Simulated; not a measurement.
Reaction (substitution at a C–C bond): `O=CC(F)S` + NH₃ → `NC(F)S` + `C=O`

Calculated with an electronic-structure code (gas phase, PBE0-D4/def2-TZVP geometries, no zero-point term in ΔE). CBS: MP2 limit from def2 TZ/QZ plus the TZ coupled-cluster correction, frozen cores. This one scheme is used for every species. DFT in def2-TZVPP. One conformer a species, not always the lowest.

```csv
species,PBE-QIDH energy (Eh)
`O=CC(F)S`,-650.83786
NH₃,-56.50944
`NC(F)S`,-592.93510
`C=O`,-114.40129
```

Task: Work out ΔE.

Result: ΔE = (-592.93510) + (-114.40129) − (-650.83786) − (-56.50944) = 0.01091 Eh = +6.8 kcal/mol. CCSD(T)/CBS gives +7.5 kcal/mol.

Task: What do rigid-rotor, harmonic-oscillator terms from PBE0-D4/def2-TZVP frequencies (298.15 K, 1 bar) make of the CCSD(T)/CBS value? (An estimate is asked.)

Result: Computed: ΔZPE = +0.3 kcal/mol, ΔH = +7.4 kcal/mol, ΔS = 6 J/(mol·K), ΔG = +7.0 kcal/mol.

Largest T1 diagnostic among the species: 0.015.

At CCSD(T), def2-SVP lies −2.6 kcal/mol from the extrapolated value and def2-TZVPP −0.4 kcal/mol. Leaving LDA and LC-ωPBE aside and taking each functional with its dispersion term where it has one, the values, not all of them listed here, spread over 1.6 kcal/mol, from BHLYP-D4 to B97M-V. In def2-TZVPP, CCSD(T) changes the Hartree–Fock value by +2.7 kcal/mol (the triples alone add +0.4 kcal/mol) and MP2 changes it by +3.1 kcal/mol.

Wall times of runs on species here (4 to 8 atoms): CCSD(T)/def2-SVP single point (4 runs), 0.3 to 4.9 s each; BHLYP-D4/def2-TZVPP single point (4 runs), 0.35 to 3.7 s each; PBE0-D4/def2-TZVP relaxation (4 runs), 2.4 to 58 s each; PBE0-D4/def2-TZVP vibrational analysis (4 runs), 4 s to 2.3 min each. They ran on 2 threads of various AMD EPYC and Arm Neoverse processors (where recorded). Some hosts were shared, and the program was a development build.
